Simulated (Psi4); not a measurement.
Here is a job for Psi4.
```
memory 2 GB

molecule mol {
2 1
  C    -0.000000   -0.000000   -0.483127
  N     0.000000    0.000000    0.641659
  H    -0.000000   -0.000000   -1.592853
}

set basis def2-svp
set reference rks

energy('b3lyp')
print_variables()
```

**Question.** What does this run give for the number of basis functions, total energy, nuclear repulsion energy?

**Answer.** 
```
Quantity                        Result
-------------------------  -----------
number of basis functions           33
total energy               -91.8642 Eh
nuclear repulsion energy    24.2786 Eh
```

The total energy is that of a closed-shell singlet of linear HCN²⁺, with both π electrons in one of two degenerate π orbitals. This breaks the linear symmetry. By Hund's rule the triplet, which this job doesn't try, should lie lower.
